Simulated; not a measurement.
The gradient vanishes at this geometry of CHN (charge +1), a slightly bent [hydrogen cyanide]+ (H bonded to C, point group Cs), reached from a start meant as [hydrogen isocyanide]+ but with the positions of C and N exchanged.

```xyz
3

C     -0.0487     0.0569     0.0000
N      1.1633     0.1689     0.0000
H     -1.1147    -0.2259     0.0000
```
Charge +1, spin multiplicity 2.

Q: Is this stationary point a minimum or a saddle point for PBE-D3(BJ)/def2-TZVP, unrestricted? Give the evidence from the Hessian.

A: Minimum. Modes (cm⁻¹): 438, 1739, 3097. The finite-difference Hessian keeps the D3 coordination weights fixed. Another start of this set ends 20.7 kcal/mol lower at this level (the intended structure, bonds C1–N2, N2–H3; C∞v). At this point <S²> = 0.75.
